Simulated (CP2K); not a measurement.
**C3H6F2O (SMILES CCOC(F)F) at PM6**

Aim: the vertical electron affinity of C3H6F2O at PM6, from 2 runs. 

The calculation is run with CP2K 2026.2.

1 further run of the same task is left out (set aside as unsound or not needed).

### 1 The system as given

The species is C3H6F2O (12 atoms), meant as a singlet with charge 0. As SMILES, `CCOC(F)F`. Geometry: a rough force-field guess. This is one conformer, not always the lowest.

Bond lengths: C1–C2 1.475 Å, C2–O3 1.420 Å, O3–C4 1.521 Å, C4–F5 1.332 Å, C4–F6 1.320 Å, C1–H7 1.103 Å, C1–H8 1.044 Å, C1–H9 1.137 Å, C2–H10 1.077 Å, C2–H11 1.105 Å, C4–H12 1.051 Å. Some angles: C1–C2–O3 109.1°, C2–O3–C4 109.2°, O3–C4–F5 103.8°, O3–C4–F6 106.8°, F5–C4–F6 109.0°, C1–C2–H10 110.5°, C1–C2–H11 107.5°, O3–C2–H10 109.7°, O3–C2–H11 110.3°, C2–C1–H7 110.9°.

### 2 Energy and gradient at PM6

molecule.xyz

```xyz
12

C     -1.514900    -0.911200    -0.359700
C     -0.098200    -0.531100    -0.207500
O     -0.025400     0.800200     0.279900
C      1.434400     1.203100     0.419300
F      1.378500     2.419200     0.960300
F      1.977600     0.371700     1.288200
H     -2.061200    -0.781400     0.590100
H     -1.650600    -1.865100    -0.762900
H     -2.041600    -0.148100    -1.018500
H      0.415100    -0.601000    -1.151600
H      0.357400    -1.230700     0.516300
H      1.905900     1.219100    -0.519800
```

cp2k_ase.py

```python
import numpy as np
from ase.io import read
from ase.calculators.cp2k import CP2K

atoms = read("molecule.xyz")
atoms.set_cell([12.0, 12.3, 10.4])
atoms.center()
template = """
&FORCE_EVAL
  METHOD Quickstep
  &DFT
    CHARGE 0
    MULTIPLICITY 1
    &QS
      METHOD PM6
      EPS_DEFAULT 1.0E-10
      &SE
        &COULOMB
          CUTOFF [angstrom] 50
          RC_RANGE [angstrom] 0
        &END COULOMB
        &EXCHANGE
          CUTOFF [angstrom] 50
          RC_RANGE [angstrom] 0
        &END EXCHANGE
      &END SE
    &END QS
    &POISSON
      PERIODIC NONE
      POISSON_SOLVER ANALYTIC
    &END POISSON
    &SCF
      SCF_GUESS ATOMIC
      EPS_SCF 1.0E-07
      MAX_SCF 150
      ADDED_MOS 4
      &DIAGONALIZATION
        ALGORITHM STANDARD
      &END DIAGONALIZATION
      &MIXING
        METHOD DIRECT_P_MIXING
        ALPHA 0.4
      &END MIXING
    &END SCF
    &PRINT
      &MOMENTS
        PERIODIC F
        REFERENCE COM
        MAX_MOMENT 1
      &END MOMENTS
      &MO ON
        ENERGIES T
        OCCUPATION_NUMBERS T
        NDIGITS 6
        &EACH
          QS_SCF 0
        &END EACH
        ADD_LAST NUMERIC
      &END MO
      &HIRSHFELD OFF
      &END HIRSHFELD
    &END PRINT
  &END DFT
  &SUBSYS
  &END SUBSYS
&END FORCE_EVAL
"""
cp2k = CP2K(command="cp2k.psmp -s", label="gas", inp=template, basis_set=None, basis_set_file=None, potential_file=None, pseudo_potential=None, xc=None, cutoff=None, max_scf=None, charge=None, uks=False,
            force_eval_method=None, print_level="LOW", poisson_solver=None, stress_tensor=False)
atoms.calc = cp2k
print("E / eV:", round(atoms.get_potential_energy(), 6))
forces = atoms.get_forces()
print(np.array2string(forces, precision=5, suppress_small=True))
print("largest force / (eV/A): %.4f" % np.linalg.norm(forces, axis=1).max())
```

The run is started by

```
OMP_NUM_THREADS=1 python cp2k_ase.py
```

Output:

```text
E / eV: -1683.02816
[[-2.0524   2.11953 -0.06486]
 [ 0.96816 -1.22907  0.17003]
 [ 2.82776  1.80028  0.94616]
 [-3.30468 -0.08706 -0.42266]
 [-0.2408  -0.27957  0.42306]
 [ 0.2649  -0.09559  0.84477]
 [-0.05003 -0.28335  0.07162]
 [-0.25999 -1.18284 -0.40571]
 [ 0.23698 -0.59071  0.23755]
 [ 0.57986 -0.00799 -0.75767]
 [ 0.34326 -0.07895  0.19898]
 [ 0.68697 -0.0847  -1.24125]]
largest force / (eV/A): 3.4832
```

gas.out:

```text
CP2K| version string:                                       CP2K version 2026.2
 CP2K| Input file name                                                   gas.inp

 GLOBAL| Basis set file name                                           BASIS_SET
 GLOBAL| Potential file name                                           POTENTIAL
 GLOBAL| Coordinate file name                                      __STD_INPUT__
 GLOBAL| Method name                                                        CP2K
 GLOBAL| Project name                                                        gas
 GLOBAL| Run type                                                   ENERGY_FORCE
 GLOBAL| FFT library                                                       FFTW3
 GLOBAL| Diagonalization library                                       ScaLAPACK
 GLOBAL| Global print level                                                  LOW
 GLOBAL| Total number of message passing processes                             1
 GLOBAL| Number of threads for this process                                    1
 GLOBAL| CPU model name                                                  UNKNOWN

 GENERATE|  Preliminary Number of Bonds generated:                             0
 GENERATE|  Achieved consistency in connectivity generation.

 *** WARNING in qs_kind_types.F:2264 :: Information provided in the input ***
 *** file regarding BASIS for KIND <C> will be ignored!                   ***

 *** WARNING in qs_kind_types.F:2264 :: Information provided in the input ***
 *** file regarding BASIS for KIND <O> will be ignored!                   ***

 *** WARNING in qs_kind_types.F:2264 :: Information provided in the input ***
 *** file regarding BASIS for KIND <F> will be ignored!                   ***

 *** WARNING in qs_kind_types.F:2264 :: Information provided in the input ***
 *** file regarding BASIS for KIND <H> will be ignored!                   ***

                                   2008 - 2015

 SEMIEMPIRICAL|                             Coulomb Integral cutoff/taper values
 SEMIEMPIRICAL| Cutoff [a.u.]                                             94.486
 SEMIEMPIRICAL| Taper  [a.u.]                                             94.486
 SEMIEMPIRICAL| Range  [a.u.]                                              0.000

 SEMIEMPIRICAL|                            Exchange Integral cutoff/taper values
 SEMIEMPIRICAL| Cutoff [a.u.]                                             94.486
 SEMIEMPIRICAL| Taper  [a.u.]                                             94.486
 SEMIEMPIRICAL| Range  [a.u.]                                              0.000

 TOTAL NUMBERS AND MAXIMUM NUMBERS

  Total number of            - Atomic kinds:                                   4
                             - Atoms:                                         12
                             - Shell sets:                                    18
                             - Shells:                                        18
                             - Primitive Cartesian functions:                108
                             - Cartesian basis functions:                     30
                             - Spherical basis functions:                     30

  Maximum angular momentum of the orbital basis functions:                     1

 SCF PARAMETERS         Density guess:                                    ATOMIC
                        --------------------------------------------------------
                        max_scf:                                             150
                        max_scf_history:                                       0
                        max_diis:                                              4
                        --------------------------------------------------------
                        eps_scf:                                        1.00E-07
                        eps_scf_history:                                0.00E+00
                        eps_diis:                                       1.00E-01
                        eps_eigval:                                     1.00E-05
                        --------------------------------------------------------
                        level_shift [a.u.]:                             0.000000
                        added MOs                                         4    0
                        --------------------------------------------------------
                        Mixing method:                           DIRECT_P_MIXING
                        --------------------------------------------------------
                        No outer SCF

 Extrapolation method: initial_guess

 Number of electrons:                                                         38
 Number of occupied orbitals:                                                 19
 Number of molecular orbitals:                                                23

 Number of orbital functions:                                                 30
 Number of independent orbital functions:                                     30

 SCF WAVEFUNCTION OPTIMIZATION

  Step     Update method      Time    Convergence         Total energy    Change
  ------------------------------------------------------------------------------
     1 P_Mix/Diag. 0.40E+00    0.0     0.75643846       -53.8002735269 -5.38E+01
     2 P_Mix/Diag. 0.40E+00    0.0     0.45073593       -56.4967960853 -2.70E+00
     3 P_Mix/Diag. 0.40E+00    0.0     0.27573027       -58.4258873672 -1.93E+00
     4 P_Mix/Diag. 0.40E+00    0.0     0.17364785       -59.7060318622 -1.28E+00
     5 P_Mix/Diag. 0.40E+00    0.0     0.11702030       -60.5235828221 -8.18E-01
     6 P_Mix/Diag. 0.40E+00    0.0     0.09564512       -61.0348477492 -5.11E-01
     7 DIIS/Diag.  0.15E-01    0.0     0.18392409       -61.3508048907 -3.16E-01
     8 P_Mix/Diag. 0.40E+00    0.0     0.00224095       -61.8501290706 -4.99E-01
     9 DIIS/Diag.  0.22E-03    0.0     0.00183990       -61.8501341808 -5.11E-06
    10 DIIS/Diag.  0.41E-03    0.0     0.00068360       -61.8501466176 -1.24E-05
    11 DIIS/Diag.  0.62E-03    0.0     0.00029031       -61.8501435575  3.06E-06
    12 DIIS/Diag.  0.53E-03    0.0     0.00010766       -61.8501449555 -1.40E-06
    13 DIIS/Diag.  0.56E-03    0.0     0.00196521       -61.8501444860  4.69E-07
    14 DIIS/Diag.  0.29E-04    0.0     0.00006876       -61.8501495122 -5.03E-06
    15 DIIS/Diag.  0.12E-04    0.0     0.00003786       -61.8501495196 -7.36E-09
    16 DIIS/Diag.  0.19E-05    0.0     0.00000487       -61.8501495211 -1.57E-09
    17 DIIS/Diag.  0.57E-06    0.0     0.00000191       -61.8501495212 -4.91E-11
    18 DIIS/Diag.  0.15E-06    0.0     0.00000035       -61.8501495212 -8.04E-12
    19 DIIS/Diag.  0.11E-06    0.0     0.00000029       -61.8501495212 -1.85E-13
    20 DIIS/Diag.  0.63E-07    0.0     0.00000013       -61.8501495212 -3.13E-13
    21 DIIS/Diag.  0.59E-07    0.0     0.00000006       -61.8501495212  4.26E-14

  *** SCF run converged in    21 steps ***

  Core-core repulsion energy [eV]:                           3561.29200982052998
  Core Hamiltonian energy [eV]:                             -2786.81325056814467
  Two-electron integral energy [eV]:                        -4915.01383891742626
  Electronic energy [eV]:                                   -5244.32017002685825

  Total energy [eV]:                                        -1683.02816020632849

  Atomic reference energy [eV]:                              1676.53750404757739
  Heat of formation [kcal/mol]:                              -149.67809866825581

 MO| EIGENVALUES AND OCCUPATION NUMBERS
 MO|
 MO|  Index      Eigenvalue [a.u.]        Eigenvalue [eV]             Occupation
 MO|      1              -1.562495             -42.517653               2.000000
 MO|      2              -1.559175             -42.427303               2.000000
 MO|      3              -1.109819             -30.199721               2.000000
 MO|      4              -1.011303             -27.518955               2.000000
 MO|      5              -0.914247             -24.877933               2.000000
 MO|      6              -0.811200             -22.073867               2.000000
 MO|      7              -0.711592             -19.363405               2.000000
 MO|      8              -0.698997             -19.020666               2.000000
 MO|      9              -0.681411             -18.542136               2.000000
 MO|     10              -0.618532             -16.831116               2.000000
 MO|     11              -0.606536             -16.504696               2.000000
 MO|     12              -0.597118             -16.248410               2.000000
 MO|     13              -0.584889             -15.915644               2.000000
 MO|     14              -0.559743             -15.231389               2.000000
 MO|     15              -0.527305             -14.348702               2.000000
 MO|     16              -0.504017             -13.715005               2.000000
 MO|     17              -0.467792             -12.729271               2.000000
 MO|     18              -0.457559             -12.450806               2.000000
 MO|     19              -0.389846             -10.608252               2.000000
 MO|     20               0.038025               1.034713               0.000000
 MO|     21               0.083739               2.278654               0.000000
 MO|     22               0.089199               2.427220               0.000000
 MO|     23               0.124544               3.389007               0.000000
 MO| Sum:                                                              38.000000
 MO| E(Fermi):           -0.389846 a.u.        -10.608252 eV
 MO| Band gap:            0.427871 a.u.         11.642965 eV

 SE_DIPOLE| Dipole type                                             non-periodic
 SE_DIPOLE| Moment [a.u.]          -0.23667814       0.62249049       0.80911557
 SE_DIPOLE| Moment [Debye]         -0.60157578       1.58221285       2.05656644
 SE_DIPOLE| Derivative [a.u.]       0.00000000       0.00000000       0.00000000

 ENERGY| Total FORCE_EVAL ( QS ) energy [hartree]            -61.850149521183624

 -------------------------------------------------------------------------------
 -                                                                             -
 -                                T I M I N G                                  -
 -                                                                             -
 -------------------------------------------------------------------------------
 SUBROUTINE                       CALLS  ASD         SELF TIME        TOTAL TIME
                                MAXIMUM       AVERAGE  MAXIMUM  AVERAGE  MAXIMUM
 CP2K                                 1  1.0    0.055    0.055    0.109    0.109
 qs_forces                            1  2.0    0.000    0.000    0.043    0.043
 qs_energies                          1  3.0    0.000    0.000    0.040    0.040
 scf_env_do_scf                       1  4.0    0.000    0.000    0.038    0.038
 scf_env_do_scf_inner_loop           21  5.0    0.001    0.001    0.038    0.038
 qs_scf_new_mos                      21  6.0    0.000    0.000    0.025    0.025
 calculate_dm_sparse                 21  7.0    0.000    0.000    0.014    0.014
 cp_dbcsr_plus_fm_fm_t               21  8.0    0.000    0.000    0.014    0.014
 dbcsr_multiply_generic              21  9.0    0.001    0.001    0.010    0.010
 rebuild_ks_matrix                   22  6.9    0.000    0.000    0.009    0.009
 build_se_fock_matrix                22  7.9    0.000    0.000    0.009    0.009
 qs_ks_update_qs_env                 21  6.0    0.000    0.000    0.009    0.009
 read_input                           1  2.0    0.004    0.004    0.007    0.007
 build_fock_matrix_coulomb           22  8.9    0.002    0.002    0.006    0.006
 make_m2s                            42 10.0    0.000    0.000    0.005    0.005
 -------------------------------------------------------------------------------

 -------------------------------------------------------------------------------
```

Wall time 1 s (1 thread of Arm Neoverse V1, shared host).

(Part 1 of 2 ends here.)
